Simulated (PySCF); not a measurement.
**Complex of Li+ and formic acid**

A complex built from Li+ and formic acid; charge +1, singlet.

```
part         name  SMILES  atoms  charge  multiplicity
   1          Li+   [Li+]      1      +1             1
   2  formic acid    O=CO    2–6       0             1
```

Z-matrix (Å and degrees, atoms numbered from 1):
```
Li
O   1 3.9909
C   2 1.2913  1 31.07
O   3 1.2248  2 124.57  1 0.79
H   2 0.9727  3 112.52  4 0.04
H   3 1.1023  4 123.17  1 2.82
```

In these coordinates Li1···O4 is 1.777 Å. Part 2 is then moved rigidly along that line, all else held; at short range other atoms may come into contact.

The starting structure comes from a short search with a few starts; no frequency run checks that it is a minimum, and another way of binding may lie lower.

Level of theory: GIAO PBE0/pcSseg-1 NMR shielding, non-relativistic, gas phase, in PySCF. Density fitting is used. The geometry comes from PBE0-D3(BJ)/def2-SVPD.

Δδ = σ(isolated, relaxed part) − σ(cluster), in ppm. The parts keep the shape that they have in the complex, so Δδ needn't reach zero at long range.

Question: How do the values run over the points 1.422, 1.510, 1.599, 1.688, 1.777, 1.866, 1.955, 2.221, 2.665, 3.554, 5.331?

Answer: 
| Li1···O4 (Å) | Li1 | O2 | C3 | O4 | H5 | H6 |
| --- | --- | --- | --- | --- | --- | --- |
| 1.422 | +6.2 | +36.9 | +16.2 | -140.0 | +2.49 | +0.59 |
| 1.510 | +4.8 | +33.7 | +15.2 | -137.7 | +2.39 | +0.54 |
| 1.599 | +3.8 | +30.8 | +14.4 | -134.9 | +2.30 | +0.51 |
| 1.688 | +3.1 | +28.3 | +13.8 | -131.7 | +2.21 | +0.48 |
| 1.777 | +2.5 | +26.0 | +13.2 | -128.3 | +2.13 | +0.45 |
| 1.866 | +2.0 | +23.9 | +12.8 | -124.8 | +2.05 | +0.43 |
| 1.955 | +1.6 | +22.1 | +12.3 | -121.1 | +1.98 | +0.40 |
| 2.221 | +0.9 | +17.4 | +11.4 | -109.5 | +1.78 | +0.35 |
| 2.665 | +0.3 | +11.6 | +10.1 | -90.3 | +1.50 | +0.27 |
| 3.554 | 0.0 | +4.4 | +8.1 | -58.9 | +1.15 | +0.19 |
| 5.331 | 0.0 | -2.4 | +5.5 | -15.8 | +0.81 | +0.12 |

The 11 runs took 41 s in all, one thread each of Arm Neoverse N1 on a shared host, launched as `OMP_NUM_THREADS=1 python cluster_run.py task.json out`.
